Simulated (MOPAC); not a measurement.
# C3H5 (cyclopropyl) at PM6-D3H4(6 orbitals) (COSMO ε = 40, active occupied 4, ci CISDT, root 1, solvent radius 0.5 angstrom), part 2 of 2

MOPAC 23.2.5. The steps go on from the part before.

### 3 The distorted shape, same level

Input file mol.mop:

```
PM6-D3H4 EPS=40 CISDT MMOK NSPA=42 RSOLV=0.5 DOUBLET 1SCF RHF C.I.=(6,4) MECI THREADS=1 AUX(PRECISION=6)
C3H5, PM6-D3H4

C     0.000000  0    0.000000  0    0.000000  0   0   0   0
C     1.469364  1    0.000000  0    0.000000  0   1   0   0
C     1.429746  1   72.505460  1    0.000000  0   1   2   0
H     1.032858  1  120.968000  1  117.539990  1   1   3   2
H     1.031714  1  144.896820  1    2.489380  1   2   1   4
H     1.086138  1   87.846050  1 -145.363900  1   2   5   1
H     1.112599  1  110.007320  1 -156.364410  1   3   1   4
H     1.186227  1  126.383230  1  158.880550  1   3   7   1
```

Command:

```
$ mopac mol.mop
```

mol.out:

```text
MOPAC v23.2.5
PM6-D3H4 CALCULATION RESULTS

 *  PM6-D3H4   - CORRECT DISPERSION AND HYDROGEN BOND TERMS USING THE D3H4 METHOD
 *  MMOK       - APPLY MM CORRECTION TO CONH BARRIER
 *  CISDT      - C.I. USES 1, 2 AND 3 ELECTRON EXCITATIONS
 *  DOUBLET    - SPIN STATE DEFINED AS A DOUBLET
 *  RHF        - RESTRICTED HARTREE-FOCK CALCULATION
 *  C.I.=(N,M) - 4 DOUBLY FILLED LEVELS USED IN A C.I. INVOLVING 6 M.O.'S
 *  EPS=40     - USE COSMO IMPLICIT SOLVATION MODEL
 *  RSOLV=  0.500
 *  NSPA=   42
 *  1SCF       - DO 1 SCF AND THEN STOP
 *  THREADS=1  - MULTI-THREADING NOT USED
 *  AUX        - OUTPUT AUXILIARY INFORMATION
 *  MECI       - M.E.C.I. WORKING TO BE PRINTED
PM6-D3H4 EPS=40 CISDT MMOK NSPA=42 RSOLV=0.5 DOUBLET 1SCF RHF C.I.=(6,4) MECI THREADS=1 AUX(PRECISION=6)
 C3H5, PM6-D3H4

  ATOM    CHEMICAL      BOND LENGTH      BOND ANGLE     TWIST ANGLE
 NUMBER    SYMBOL       (ANGSTROMS)      (DEGREES)       (DEGREES)
   (I)                     NA:I           NB:NA:I       NC:NB:NA:I       NA    NB    NC
     1       C          0.00000000       0.0000000       0.0000000        0     0     0
     2       C          1.46936400  *    0.0000000       0.0000000        1     0     0
     3       C          1.42974600  *   72.5054600  *    0.0000000        1     2     0
     4       H          1.03285800  *  120.9680000  *  117.5399900  *     1     3     2
     5       H          1.03171400  *  144.8968200  *    2.4893800  *     2     1     4
     6       H          1.08613800  *   87.8460500  * -145.3639000  *     2     5     1
     7       H          1.11259900  *  110.0073200  * -156.3644100  *     3     1     4
     8       H          1.18622700  *  126.3832300  *  158.8805500  *     3     7     1

          CARTESIAN COORDINATES

    NO.       ATOM           X           Y           Z

     1         C          0.0000      0.0000      0.0000
     2         C          1.4694      0.0000      0.0000
     3         C          0.4298      1.3636      0.0000
     4         H         -0.5503     -0.3838      0.7853
     5         H          2.3134     -0.2834      0.5212
     6         H          2.0163     -0.2042     -0.9159
     7         H          0.6121      1.7053     -1.0430
     8         H          0.8738      1.8489      0.9872

           Empirical Formula: C3 H5  =     8 atoms

      MOLECULAR POINT GROUP   :   C1

 DOUBLET STATE CALCULATION

      THERE ARE    8 DOUBLY FILLED LEVELS

      RHF CALCULATION, NO. OF DOUBLY OCCUPIED LEVELS = 8

                       NO. OF SINGLY OCCUPIED LEVELS =    1

 -------------------------------------------------------------------------------
 PM6-D3H4 EPS=40 CISDT MMOK NSPA=42 RSOLV=0.5 DOUBLET 1SCF RHF C.I.=(6,4) MECI THREADS=1 AUX(PRECISION=6)
 C3H5, PM6-D3H4

     1SCF WAS SPECIFIED, SO BFGS WAS NOT USED
     SCF FIELD WAS ACHIEVED

                              PM6-D3H4 CALCULATION

          FINAL HEAT OF FORMATION =         96.12374 KCAL/MOL =     402.18172 KJ/MOL
          VAN DER WAALS AREA      =         89.82 SQUARE ANGSTROMS

          DIELECTRIC ENERGY       =         -0.11924 EV
          COSMO AREA              =         89.82 SQUARE ANGSTROMS
          COSMO VOLUME            =         71.40 CUBIC ANGSTROMS

          IONIZATION POTENTIAL    =          8.824817 EV          STATE:   1 DOUBLET A
          HOMO (SOMO) LUMO (EV)   =      -10.315 ( -4.809)  1.582
          NO. OF FILLED LEVELS    =          8
          AND NO. OF OPEN LEVELS  =          1
          MOLECULAR WEIGHT        =         41.0725         POINT GROUP:  C1

          MOLECULAR DIMENSIONS (Angstroms)

            Atom       Atom       Distance
            H     6    H     4     3.08444
            H     7    H     5     3.01746
            H     6    H     8     2.24942

          SCF CALCULATIONS        =          2

          WALL-CLOCK TIME         =      0.012 SECONDS
          COMPUTATION TIME        =      0.010 SECONDS

  ATOM    CHEMICAL      BOND LENGTH      BOND ANGLE     TWIST ANGLE
 NUMBER    SYMBOL       (ANGSTROMS)      (DEGREES)       (DEGREES)
   (I)                     NA:I           NB:NA:I       NC:NB:NA:I       NA    NB    NC
     1       C          0.00000000       0.0000000       0.0000000        0     0     0
     2       C          1.46936400  *    0.0000000       0.0000000        1     0     0
     3       C          1.42974600  *   72.5054600  *    0.0000000        1     2     0
     4       H          1.03285800  *  120.9680000  *  117.5399900  *     1     3     2
     5       H          1.03171400  *  144.8968200  *    2.4893800  *     2     1     4
     6       H          1.08613800  *   87.8460500  * -145.3639000  *     2     5     1
     7       H          1.11259900  *  110.0073200  * -156.3644100  *     3     1     4
     8       H          1.18622700  *  126.3832300  *  158.8805500  *     3     7     1

                             CARTESIAN COORDINATES

   1    C        0.000000000     0.000000000     0.000000000
   2    C        1.469364000     0.000000000     0.000000000
   3    C        0.429802970     1.363613960     0.000000000
   4    H       -0.550312448    -0.383786327     0.785276966
   5    H        2.313427591    -0.283414606     0.521216456
   6    H        2.016292768    -0.204153337    -0.915907251
   7    H        0.612130644     1.705271545    -1.043026006
   8    H        0.873756803     1.848939834     0.987166797

           Empirical Formula: C3 H5  =     8 atoms

      MOLECULAR POINT GROUP   :   C1

                  EIGENVALUES
 -29.27239 -21.86911 -19.91433 -16.01542 -14.72611 -12.78229 -12.20199 -10.31547
  -4.80932   1.58175   3.94843   4.89047   5.20608   5.54612   5.90804   6.43583
   6.73977

              NET ATOMIC CHARGES AND DIPOLE CONTRIBUTIONS

  ATOM NO.   TYPE          CHARGE      No. of ELECS.   s-Pop       p-Pop
    1          C          -0.079221        4.0792     1.17103     2.90820
    2          C          -0.503771        4.5038     1.07463     3.42914
    3          C          -0.335968        4.3360     1.16843     3.16754
    4          H           0.144166        0.8558     0.85583
    5          H           0.199121        0.8009     0.80088
    6          H           0.183549        0.8165     0.81645
    7          H           0.179253        0.8207     0.82075
    8          H           0.212871        0.7871     0.78713
 DIPOLE           X         Y         Z       TOTAL
 POINT-CHG.     0.781     0.441     0.346     0.961
 HYBRID         0.767    -0.039     0.087     0.773
 SUM            1.547     0.402     0.433     1.657

          ATOMIC ORBITAL ELECTRON POPULATIONS

     Atom    s        px        py        pz
    1  C   1.17103   0.93612   0.97305   0.99903
    2  C   1.07463   1.01977   1.14843   1.26094
    3  C   1.16843   1.05450   0.97989   1.13314
    4  H   0.85583
    5  H   0.80088
    6  H   0.81645
    7  H   0.82075
    8  H   0.78713

          MULTI-ELECTRON CONFIGURATION INTERACTION CALCULATION

          COMPONENT OF SPIN  =  0.5

           NO OF CONFIGURATIONS CONSIDERED = 90

 CONFIGURATIONS CONSIDERED IN C.I.
 M.O. NUMBER :         5   6   7   8   9  10
          ENERGY

              1        1   1   1   1   1   0
         -2.4412       1   1   1   1   0   0

              2        1   1   1   1   1   0
          0.5353       1   1   1   0   1   0

              3        1   1   1   1   1   0
          1.8241       1   1   1   0   0   1

              4        1   1   1   1   1   0
          3.0109       1   1   0   1   1   0

              5        1   1   1   1   1   0
          3.7161       1   1   0   1   0   1

              6        1   1   1   1   1   0
          7.1696       1   1   0   0   1   1

              7        1   1   1   1   1   0
          2.4333       1   0   1   1   1   0

              8        1   1   1   1   1   0
          4.1298       1   0   1   1   0   1

              9        1   1   1   1   1   0
          6.5673       1   0   1   0   1   1

             10        1   1   1   1   1   0
          8.4462       1   0   0   1   1   1

             11        1   1   1   1   1   0
          4.6562       0   1   1   1   1   0

             12        1   1   1   1   1   0
          6.1332       0   1   1   1   0   1

             13        1   1   1   1   1   0
          8.6630       0   1   1   0   1   1

             14        1   1   1   1   1   0
         10.4820       0   1   0   1   1   1

             15        1   1   1   1   1   0
         10.6593       0   0   1   1   1   1

             16        1   1   1   1   0   1
          1.4228       1   1   1   1   0   0

             17        1   1   1   1   0   1
          0.9449       1   1   1   0   1   0

             18        1   1   1   1   0   1
          6.0806       1   1   1   0   0   1

             19        1   1   1   1   0   1
          3.6994       1   1   0   1   1   0

             20        1   1   1   1   0   1
          8.2515       1   1   0   1   0   1

             21        1   1   1   1   0   1
          8.2506       1   1   0   0   1   1

             22        1   1   1   1   0   1
          4.0968       1   0   1   1   1   0

             23        1   1   1   1   0   1
          9.6403       1   0   1   1   0   1

             24        1   1   1   1   0   1
          8.6233       1   0   1   0   1   1

             25        1   1   1   1   0   1
         10.7811       1   0   0   1   1   1

             26        1   1   1   1   0   1
          6.2588       0   1   1   1   1   0

             27        1   1   1   1   0   1
         11.5827       0   1   1   1   0   1

             28        1   1   1   1   0   1
         10.6580       0   1   1   0   1   1

             29        1   1   1   1   0   1
         12.7560       0   1   0   1   1   1

             30        1   1   1   1   0   1
         13.9083       0   0   1   1   1   1

             31        1   1   1   0   1   1
          1.8676       1   1   1   1   0   0

             32        1   1   1   0   1   1
          4.6779       1   1   1   0   1   0

             33        1   1   1   0   1   1
          6.3591       1   1   1   0   0   1

             34        1   1   1   0   1   1
          7.2254       1   1   0   1   1   0

             35        1   1   1   0   1   1
          8.3230       1   1   0   1   0   1

             36        1   1   1   0   1   1
         11.6103       1   1   0   0   1   1

             37        1   1   1   0   1   1
          6.5230       1   0   1   1   1   0

             38        1   1   1   0   1   1
          8.6121       1   0   1   1   0   1

             39        1   1   1   0   1   1
         10.8832       1   0   1   0   1   1

             40        1   1   1   0   1   1
         12.8341       1   0   0   1   1   1

             41        1   1   1   0   1   1
          8.7432       0   1   1   1   1   0

             42        1   1   1   0   1   1
         10.6126       0   1   1   1   0   1

             43        1   1   1   0   1   1
         12.9761       0   1   1   0   1   1

             44        1   1   1   0   1   1
         14.8671       0   1   0   1   1   1

             45        1   1   1   0   1   1
         14.9197       0   0   1   1   1   1

             46        1   1   0   1   1   1
          3.7668       1   1   1   1   0   0

             47        1   1   0   1   1   1
          6.3700       1   1   1   0   1   0

             48        1   1   0   1   1   1
          8.3302       1   1   1   0   0   1

             49        1   1   0   1   1   1
         10.2505       1   1   0   1   1   0

             50        1   1   0   1   1   1
         11.6270       1   1   0   1   0   1

             51        1   1   0   1   1   1
         14.7073       1   1   0   0   1   1

             52        1   1   0   1   1   1
          8.4851       1   0   1   1   1   0

             53        1   1   0   1   1   1
         10.8530       1   0   1   1   0   1

             54        1   1   0   1   1   1
         12.9172       1   0   1   0   1   1

             55        1   1   0   1   1   1
         16.2010       1   0   0   1   1   1

             56        1   1   0   1   1   1
         10.9167       0   1   1   1   1   0

             57        1   1   0   1   1   1
         13.0651       0   1   1   1   0   1

             58        1   1   0   1   1   1
         15.2216       0   1   1   0   1   1

             59        1   1   0   1   1   1
         18.4456       0   1   0   1   1   1

             60        1   1   0   1   1   1
         17.4350       0   0   1   1   1   1

             61        1   0   1   1   1   1
          4.2383       1   1   1   1   0   0

             62        1   0   1   1   1   1
          5.7419       1   1   1   0   1   0

             63        1   0   1   1   1   1
          8.6770       1   1   1   0   0   1

             64        1   0   1   1   1   1
          8.5592       1   1   0   1   1   0

             65        1   0   1   1   1   1
         10.9108       1   1   0   1   0   1

             66        1   0   1   1   1   1
         12.8914       1   1   0   0   1   1

             67        1   0   1   1   1   1
          8.9522       1   0   1   1   1   0

             68        1   0   1   1   1   1
         12.2951       1   0   1   1   0   1

             69        1   0   1   1   1   1
         13.2596       1   0   1   0   1   1

             70        1   0   1   1   1   1
         15.4803       1   0   0   1   1   1

             71        1   0   1   1   1   1
         10.6743       0   1   1   1   1   0

             72        1   0   1   1   1   1
         13.7977       0   1   1   1   0   1

             73        1   0   1   1   1   1
         14.8545       0   1   1   0   1   1

             74        1   0   1   1   1   1
         17.0154       0   1   0   1   1   1

             75        1   0   1   1   1   1
         18.1632       0   0   1   1   1   1

             76        0   1   1   1   1   1
          6.3271       1   1   1   1   0   0

             77        0   1   1   1   1   1
          7.8888       1   1   1   0   1   0

             78        0   1   1   1   1   1
         10.7630       1   1   1   0   0   1

             79        0   1   1   1   1   1
         10.9177       1   1   0   1   1   0

             80        0   1   1   1   1   1
         13.2083       1   1   0   1   0   1

             81        0   1   1   1   1   1
         15.2470       1   1   0   0   1   1

             82        0   1   1   1   1   1
         10.6011       1   0   1   1   1   0

             83        0   1   1   1   1   1
         13.8831       1   0   1   1   0   1

             84        0   1   1   1   1   1
         14.9057       1   0   1   0   1   1

             85        0   1   1   1   1   1
         17.3380       1   0   0   1   1   1

             86        0   1   1   1   1   1
         13.2013       0   1   1   1   1   0

             87        0   1   1   1   1   1
         16.2638       0   1   1   1   0   1

             88        0   1   1   1   1   1
         17.3787       0   1   1   0   1   1

             89        0   1   1   1   1   1
         19.7511       0   1   0   1   1   1

             90        0   1   1   1   1   1
         20.1894       0   0   1   1   1   1

  STATE       ENERGY (EV)        Q.N.  SPIN   SYMMETRY              POLARIZATION
         ABSOLUTE     RELATIVE                                X           Y           Z

    1+   -2.677343    0.000000     1+  DOUBLET     A
    2     0.236247    2.913590     2   DOUBLET     A         0.0081      0.0009      0.0000
    3     0.436295    3.113638     3   DOUBLET     A         0.0004      0.0281      0.0002
    4     0.493152    3.170495     1   QUARTET     A
    5     1.674508    4.351851     4   DOUBLET     A         0.0016      0.0207      0.0007
    6     1.983908    4.661251     5   DOUBLET     A         0.0156      0.0183      0.0001
    7     2.381618    5.058961     6   DOUBLET     A         0.1232      0.1330      0.0014
    8     3.097227    5.774570     7   DOUBLET     A         0.5481      0.3892      0.0010
    9     3.154599    5.831942     2   QUARTET     A
   10     3.470762    6.148105     8   DOUBLET     A         0.0137      0.0181      0.0007
   11     3.610496    6.287839     3   QUARTET     A
   12     3.640826    6.318169     9   DOUBLET     A         0.0011      0.0186      0.0164
   13     4.076146    6.753490    10   DOUBLET     A         0.0157      0.0127      0.0013
   14     4.211261    6.888604    11   DOUBLET     A         0.0014      0.0061      0.0005
   15     4.535426    7.212769    12   DOUBLET     A         0.0154      0.1657      0.0012
   16     4.558922    7.236265    13   DOUBLET     A         0.0139      0.0052      0.0000
   17     4.841137    7.518481     4   QUARTET     A
   18     5.590134    8.267478     5   QUARTET     A
   19     5.824480    8.501823    14   DOUBLET     A         0.0321      0.0071      0.0000
   20     5.863639    8.540982    15   DOUBLET     A         0.0052      0.0039      0.0000
   21     5.845195    8.522539     6   QUARTET     A
   22     6.067495    8.744838    16   DOUBLET     A         0.0126      0.0543      0.0013
   23     6.458583    9.135927    17   DOUBLET     A         0.0103      0.0303      0.0008
   24     6.611797    9.289140    18   DOUBLET     A         0.0011      0.0199      0.0001
   25     6.550686    9.228030    19   DOUBLET     A         0.0000      0.0004      0.0000
   26     7.172741    9.850084     7   QUARTET     A
   27     7.259713    9.937056    20   DOUBLET     A         0.0027      0.0002      0.0000
[... 50 lines of this table left out ...]
   78    15.360632   18.037975    59   DOUBLET     A         0.0000      0.0001      0.0000
   79    15.725427   18.402770    60   DOUBLET     A
   80    15.984616   18.661959    61   DOUBLET     A
   81    16.381249   19.058592    20   QUARTET     A
   82    16.424662   19.102006    62   DOUBLET     A         0.0001      0.0000      0.0000
   83    16.811898   19.489241    63   DOUBLET     A
   84    16.986432   19.663775    64   DOUBLET     A
   85    17.548562   20.225905    65   DOUBLET     A
   86    18.034796   20.712139    66   DOUBLET     A
   87    18.383984   21.061327    67   DOUBLET     A
   88    18.929200   21.606544    68   DOUBLET     A
   89    19.827430   22.504773    69   DOUBLET     A
   90    20.458708   23.136051    70   DOUBLET     A

           'RELATIVE ENERGY' Is relative to the lowest state calculated.
           This may or may not be the ground state.
           The "+" symbol indicates the root used.

 *                    *
 * JOB ENDED NORMALLY *
 *                    *

 TOTAL JOB TIME:             0.02 SECONDS

 == MOPAC DONE ==
```

Run time: 0.04 s. Hardware: 1 thread of Intel Xeon 6975P-C (Granite Rapids), shared host.

The roots found:

```
excited state  energy (eV)    label
            1        2.914  doublet
            2        3.114  doublet
            3        3.170  quartet
            4        4.352  doublet
            5        4.661  doublet
            6        5.059  doublet
            7        5.775  doublet
            8        5.832  quartet
            9        6.148  doublet
           10        6.288  quartet
           11        6.318  doublet
           12        6.753  doublet
           13        6.889  doublet
           14        7.213  doublet
           15        7.236  doublet
           16        7.518  quartet
           17        8.267  quartet
           18        8.502  doublet
           19        8.541  doublet
           20        8.523  quartet
```

### 4 What came out

What follows sums up all 2 parts.

At PM6-D3H4(6 orbitals) (COSMO ε = 40, active occupied 4, ci CISDT, root 1, solvent radius 0.5 angstrom):

| quantity | value |
| --- | --- |
| first shape: dipole moment | 1.00 D |
| first shape: heat of formation | 55.5 kcal/mol |
| first shape: lowest excitation energy within this active space | 3.91 eV |
| distorted shape: dipole moment | 1.66 D |
| distorted shape: heat of formation | 96.1 kcal/mol |
| distorted shape: lowest excitation energy within this active space | 2.91 eV |
| energy change with the atoms displaced | 1.764 eV |

With the atoms displaced the energy rises by 1.76 eV (41 kcal/mol). The first shape isn't relaxed at this level, so the change isn't measured from a minimum.
